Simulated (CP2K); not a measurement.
# C4H6 (2-butyne): HF/cc-pVDZ

Aim: the vertical singlet–triplet gap of C4H6 (2-butyne) at HF/cc-pVDZ, from 2 runs. 

Program for the calculation: CP2K 2026.2.

1 further run of the same task is left out (set aside as unsound or not needed).

### Step 1. The molecule

C4H6: 10 atoms, total charge 0, spin state singlet. SMILES: `CC#CC`. The shape is that of a PBE0-D4/def2-TZVP optimisation.

Bond lengths: C1–C2 1.451 Å, C2–C3 1.202 Å, C3–C4 1.451 Å, C1–H5 1.093 Å, C1–H6 1.093 Å, C1–H7 1.093 Å, C4–H8 1.093 Å, C4–H9 1.093 Å, C4–H10 1.093 Å. Some angles: C1–C2–C3 180.0°, C2–C3–C4 180.0°, C2–C1–H5 111.1°, C2–C1–H6 111.1°, C2–C1–H7 111.1°, C3–C4–H8 111.1°, C3–C4–H9 111.1°, C3–C4–H10 111.1°, H5–C1–H6 107.8°, H5–C1–H7 107.8°.

### Step 2. A single-point energy at HF/cc-pVDZ

Contents of calc.inp:

```
&GLOBAL
   PROJECT calc
   RUN_TYPE ENERGY
   PRINT_LEVEL MEDIUM
&END GLOBAL

&FORCE_EVAL
   METHOD QUICKSTEP
   &DFT
      BASIS_SET_FILE_NAME ./cc_pvdz.basis
      POTENTIAL_FILE_NAME POTENTIAL
      ! Quickstep
      &QS
         METHOD GAPW
         EPS_DEFAULT 1.0E-10
      &END QS
      ! real-space grids
      &MGRID
         CUTOFF 280
         REL_CUTOFF 50
         NGRIDS 4
      &END MGRID
      &POISSON
         PERIODIC NONE
         POISSON_SOLVER MULTIPOLE
      &END POISSON
      &SCF
         SCF_GUESS ATOMIC
         EPS_SCF 1.0E-07
         MAX_SCF 80
         ADDED_MOS 3
         &DIAGONALIZATION
            ALGORITHM STANDARD
         &END DIAGONALIZATION
         &MIXING
            METHOD DIRECT_P_MIXING
            ALPHA 0.4
         &END MIXING
      &END SCF
      &XC
         &XC_FUNCTIONAL NONE
         &END XC_FUNCTIONAL
         ! exact exchange
         &HF
            FRACTION 1
            &SCREENING
               EPS_SCHWARZ 1.0E-10
            &END SCREENING
            &MEMORY
               MAX_MEMORY 1050
            &END MEMORY
         &END HF
      &END XC
      ! extra output
      &PRINT
         &MOMENTS
            PERIODIC F
            REFERENCE COM
            MAX_MOMENT 1
         &END MOMENTS
         &MO ON
            ENERGIES T
            OCCUPATION_NUMBERS T
            NDIGITS 6
            &EACH
               QS_SCF 0
            &END EACH
            ADD_LAST NUMERIC
         &END MO
         &LOWDIN ON
         &END LOWDIN
         &HIRSHFELD OFF
         &END HIRSHFELD
      &END PRINT
   &END DFT
   ! atoms, cell and kinds
   &SUBSYS
      ! box in angstrom
      &CELL
         ABC 10.8 11.1 11.4
         PERIODIC NONE
      &END CELL
      &COORD
         C     -0.988400     1.211300    -1.318100
         C     -0.283900     0.351000    -0.385600
         C      0.299800    -0.361500     0.386500
         C      1.005100    -1.221500     1.318700
         H     -1.555600     0.623200    -2.044200
         H     -1.691300     1.865400    -0.795800
         H     -0.291300     1.844700    -1.872600
         H      2.083000    -1.195200     1.139600
         H      0.830200    -0.909200     2.351500
         H      0.675500    -2.259300     1.223000
      &END COORD
      &TOPOLOGY
         &CENTER_COORDINATES
         &END CENTER_COORDINATES
      &END TOPOLOGY
      &KIND C
         BASIS_SET cc-pVDZ
         POTENTIAL ALL
         LEBEDEV_GRID 194
         RADIAL_GRID 100
      &END KIND
      &KIND H
         BASIS_SET cc-pVDZ
         POTENTIAL ALL
         LEBEDEV_GRID 194
         RADIAL_GRID 100
      &END KIND
   &END SUBSYS
&END FORCE_EVAL
```

On the command line:

```bash
$ OMP_NUM_THREADS=1 cp2k.psmp calc.inp > calc.out
```

The log of the run:

```text
CP2K| version string:                                       CP2K version 2026.2
[...]
 GLOBAL| Method name                                                        CP2K
[...]
 GLOBAL| Run type                                                         ENERGY
[...]
 DFT| Spin restricted Kohn-Sham (RKS) calculation                            RKS
 DFT| Multiplicity                                                             1
[...]
 DFT| Charge                                                                   0
[...]
 QS| Method:                                                                GAPW
[...]
 QS| Density cutoff [a.u.]:                                                140.0
[...]
 QS| Relative density cutoff [a.u.]:                                        25.0
[...]
                             - Atoms:                                         10
[...]
                             - Spherical basis functions:                     86
[...]
 Number of electrons:                                                         30
[...]
     1 P_Mix/Diag. 0.40E+00    3.5     0.78116501      -156.4106731366 -1.56E+02
[...]
    16 DIIS/Diag.  0.27E-07    0.5     0.00000005      -154.9207050760 -3.41E-13
  *** SCF run converged in    16 steps ***
[...]
  Overlap energy of the core charge distribution:               0.00007129636434
  Self energy of the core charge distribution:               -124.91383022942121
  Core Hamiltonian energy:                                    -26.58316977339377
  Hartree energy:                                              51.21836253678712
  Exchange-correlation energy:                                  0.00000000000000
  Hartree-Fock Exchange energy:                               -22.85323500824188
[...]
                     Mulliken Population Analysis
 #  Atom  Element  Kind  Atomic population                           Net charge
       1     C        1          5.953186                              0.046814
       2     C        1          6.238415                             -0.238415
       3     C        1          6.238244                             -0.238244
       4     C        1          5.953226                              0.046774
       5     H        2          0.936218                              0.063782
       6     H        2          0.936192                              0.063808
       7     H        2          0.936211                              0.063789
       8     H        2          0.935978                              0.064022
       9     H        2          0.936198                              0.063802
      10     H        2          0.936133                              0.063867
 # Total charge                             30.000000                  0.000000
[...]
  Dipole moment [Debye]
    X=  0.3084388E-02 Y= -0.1791022E-02 Z=  0.1813734E-02  Total=      0.0040014
 ENERGY| Total FORCE_EVAL ( QS ) energy [hartree]           -154.920705076040434
[...]
```

Run time: 12 s. Hardware: 1 thread of Arm Neoverse V1, shared host; peak memory 0.71 GiB.

### Step 3. The triplet at the same level

Contents of molecule.xyz:

```xyz
10

C     -0.988400     1.211300    -1.318100
C     -0.283900     0.351000    -0.385600
C      0.299800    -0.361500     0.386500
C      1.005100    -1.221500     1.318700
H     -1.555600     0.623200    -2.044200
H     -1.691300     1.865400    -0.795800
H     -0.291300     1.844700    -1.872600
H      2.083000    -1.195200     1.139600
H      0.830200    -0.909200     2.351500
H      0.675500    -2.259300     1.223000
```

Contents of molecule.inp:

```
&FORCE_EVAL
   METHOD QS
   &DFT
      BASIS_SET_FILE_NAME ./cc_pvdz.basis
      POTENTIAL_FILE_NAME POTENTIAL
      MULTIPLICITY 3
      SPIN_POLARIZED T
      &QS
         METHOD GAPW
         EPS_DEFAULT 1.0E-10
      &END QS
      &MGRID
         CUTOFF 280
         REL_CUTOFF 50
         NGRIDS 4
      &END MGRID
      &POISSON
         PERIODIC NONE
         POISSON_SOLVER MULTIPOLE
      &END POISSON
      &SCF
         SCF_GUESS ATOMIC
         EPS_SCF 1.0E-06
         MAX_SCF 50
         &OT
            MINIMIZER DIIS
            PRECONDITIONER FULL_SINGLE_INVERSE
         &END OT
         &OUTER_SCF
            EPS_SCF 1.0E-06
            MAX_SCF 5
         &END OUTER_SCF
      &END SCF
      &XC
         &XC_FUNCTIONAL NONE
         &END XC_FUNCTIONAL
         &HF
            FRACTION 1
            &SCREENING
               EPS_SCHWARZ 1.0E-10
            &END SCREENING
            &MEMORY
               MAX_MEMORY 1050
            &END MEMORY
         &END HF
      &END XC
      &PRINT
         &MOMENTS
            PERIODIC F
            REFERENCE COM
            MAX_MOMENT 1
         &END MOMENTS
         &MO_CUBES
            NLUMO 1
            NHOMO -1
            WRITE_CUBE F
         &END MO_CUBES
         &LOWDIN ON
         &END LOWDIN
         &HIRSHFELD OFF
         &END HIRSHFELD
      &END PRINT
   &END DFT
   &SUBSYS
      &CELL
         ABC 10.8 11.1 11.4
         PERIODIC NONE
      &END CELL
      &TOPOLOGY
         COORD_FILE_NAME molecule.xyz
         COORD_FILE_FORMAT XYZ
         &CENTER_COORDINATES
         &END CENTER_COORDINATES
      &END TOPOLOGY
      &KIND C
         BASIS_SET cc-pVDZ
         POTENTIAL ALL
         LEBEDEV_GRID 194
         RADIAL_GRID 100
      &END KIND
      &KIND H
         BASIS_SET cc-pVDZ
         POTENTIAL ALL
         LEBEDEV_GRID 194
         RADIAL_GRID 100
      &END KIND
   &END SUBSYS
&END FORCE_EVAL

&GLOBAL
   PROJECT molecule
   RUN_TYPE ENERGY
   PRINT_LEVEL MEDIUM
&END GLOBAL
```

On the command line:

```bash
$ OMP_NUM_THREADS=1 cp2k.psmp -i molecule.inp -o molecule.out
```

The log of the run, cut to the lines that bear on the results:

```text
CP2K| version string:                                       CP2K version 2026.2
[...]
 GLOBAL| Method name                                                        CP2K
[...]
 GLOBAL| Run type                                                         ENERGY
[...]
 DFT| Spin unrestricted (spin-polarized) Kohn-Sham calculation               UKS
 DFT| Multiplicity                                                             3
[...]
 DFT| Charge                                                                   0
[...]
 QS| Method:                                                                GAPW
[...]
 QS| Density cutoff [a.u.]:                                                140.0
[...]
 QS| Relative density cutoff [a.u.]:                                        25.0
[...]
                             - Atoms:                                         10
[...]
                             - Spherical basis functions:                     86
[...]
 Number of electrons:                                                         16
[...]
     1 OT DIIS     0.80E-01    3.7     0.23459258      -138.2360154328 -1.38E+02
[...]
    20 OT DIIS     0.80E-01    0.8     0.00000097      -154.7298379137 -4.10E-10
  *** SCF run converged in    20 steps ***
[...]
  Overlap energy of the core charge distribution:               0.00007129636434
  Self energy of the core charge distribution:               -124.91383022942121
  Core Hamiltonian energy:                                    -26.18398162351624
  Hartree energy:                                              51.05340075064129
  Exchange-correlation energy:                                  0.00000000000000
  Hartree-Fock Exchange energy:                               -22.94859132648587
[...]
                     Mulliken Population Analysis
 #  Atom  Element  Kind  Atomic population (alpha,beta) Net charge  Spin moment
       1     C        1         2.863300     3.047810     0.088890    -0.184511
       2     C        1         3.638402     2.602057    -0.240459     1.036345
       3     C        1         3.638317     2.602119    -0.240436     1.036198
       4     C        1         2.863357     3.047796     0.088847    -0.184440
[...]
  Dipole moment [Debye]
    X=  0.6370089E-01 Y=  0.1107149E+00 Z=  0.5800658E-01  Total=      0.1402867
[...]
 HOMO - LUMO gap [eV] :   11.408536
 ENERGY| Total FORCE_EVAL ( QS ) energy [hartree]           -154.729837913745769
[...]
```

Run time: 1.7 min. Hardware: 1 thread of Arm Neoverse V1, shared host; peak memory 0.75 GiB.

### Step 4. Summary of results

Level: HF/cc-pVDZ.

| quantity | value |
| --- | --- |
| singlet: total energy | -154.92071 Eh |
| singlet: dipole moment | 0.00 D |
| singlet: HOMO energy | -9.76 eV |
| singlet: LUMO energy | 5.26 eV |
| singlet: HOMO–LUMO gap | 15.02 eV |
| triplet: total energy | -154.72984 Eh |
| triplet: dipole moment | 0.14 D |
| triplet: HOMO energy (highest over α and β) | -4.40 eV |
| triplet: LUMO energy (lowest over α and β) | 1.62 eV |
| triplet: ⟨S²⟩ | 2.023 |
| vertical energy of the triplet above the singlet | 5.194 eV |

What this shows: At this shape the triplet lies 5.19 eV (120 kcal/mol) above the singlet.
